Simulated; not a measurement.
# How the LO phonon frequency at X of rock-salt TiC moves with the method

No measured value is used here.

```csv
level (code),value (cm⁻¹),cell (Å³/atom)
LDA,613,9.67
PBE,588,10.17
PBEsol,602,9.89
r²SCAN,[?],10.13
```

What belongs in the gaps?


- r²SCAN, value (cm⁻¹): 609

Each level is taken at its own relaxed cell. Cutoffs differ between the levels. The program's density-functional and Hartree–Fock values are scalar-relativistic unless marked +SOC, with PAW data made under PBE.
